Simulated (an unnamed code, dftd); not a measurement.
Reaction: C2H6O (ethanol, SMILES CCO) → C2H5 (SMILES [CH2]C, doublet) + HO (SMILES [OH], doublet) (the C-O bond breaks)
Each species at its own B3LYP-D3(BJ)/def2-TZVP minimum (unnamed code), one conformer.

Property: bond dissociation energy (0 K, harmonic B3LYP-D3(BJ) zero-point energies), in kJ/mol. Radicals and triplets start from unrestricted determinants; spin-orbit coupling is neglected. Correlated methods leave the cores frozen. Rows without X2C or -DK are non-relativistic. CBS(X,Y): correlation extrapolated as X^-3, Hartree-Fock from the larger set. A bracket is a step between two methods taken in the basis named. The functionals are non-relativistic, so their misses hold any scalar relativity. Double hybrids freeze cores in their MP2 part. 'core' is core correlation in cc-pwCVTZ, 'X2C' scalar relativity in cc-pVTZ-DK, both at CCSD(T).

```json
[
 {"level": "HF/cc-pVTZ", "program": "unnamed code", "bond dissociation energy (kJ/mol)": "219.2", "difference against the last row": "-168.3"},
 {"level": "PBE/def2-TZVPD", "program": "unnamed code", "bond dissociation energy (kJ/mol)": "384.4", "difference against the last row": "-3.1"},
 {"level": "B3LYP/def2-TZVPD", "program": "unnamed code", "bond dissociation energy (kJ/mol)": "358.3", "difference against the last row": "-29.2"},
 {"level": "PBE0-D3(BJ)/def2-TZVPD", "program": "unnamed code + dftd3", "bond dissociation energy (kJ/mol)": "371.6", "difference against the last row": "-15.9"},
 {"level": "B2PLYP/def2-TZVPD", "program": "unnamed code", "bond dissociation energy (kJ/mol)": "370.6", "difference against the last row": "-16.9"},
 {"level": "B2GP-PLYP-D3(BJ)/def2-TZVPD", "program": "unnamed code + dftd3", "bond dissociation energy (kJ/mol)": "374.8", "difference against the last row": "-12.7"},
 {"level": "B2GP-PLYP-D4/def2-TZVPD", "program": "unnamed code + dftd4", "bond dissociation energy (kJ/mol)": "374.6", "difference against the last row": "-12.9"},
 {"level": "B2GP-PLYP/def2-TZVPD", "program": "unnamed code", "bond dissociation energy (kJ/mol)": "373.2", "difference against the last row": "-14.3"},
 {"level": "MP2/CBS(cc-pVTZ,cc-pVQZ)", "program": "unnamed code", "bond dissociation energy (kJ/mol)": "419.8", "difference against the last row": "32.3"},
 {"level": "CCSD/cc-pVQZ", "program": "unnamed code", "bond dissociation energy (kJ/mol)": "367.8", "difference against the last row": "-19.7"},
 {"level": "CCSD(T)/CBS(cc-pVTZ,cc-pVQZ)", "program": "unnamed code", "bond dissociation energy (kJ/mol)": "386.9", "difference against the last row": "-0.6"},
 {"level": "CCSDT(Q)/cc-pVDZ", "program": "unnamed code", "bond dissociation energy (kJ/mol)": "357.0", "difference against the last row": "-30.5"},
 {"level": "CCSD(T)/CBS(cc-pVTZ,cc-pVQZ) + [CCSDT(Q) - CCSD(T)]/cc-pVDZ + core + X2C", "program": "unnamed code", "bond dissociation energy (kJ/mol)": "387.5", "difference against the last row": "0.0"}
]
```
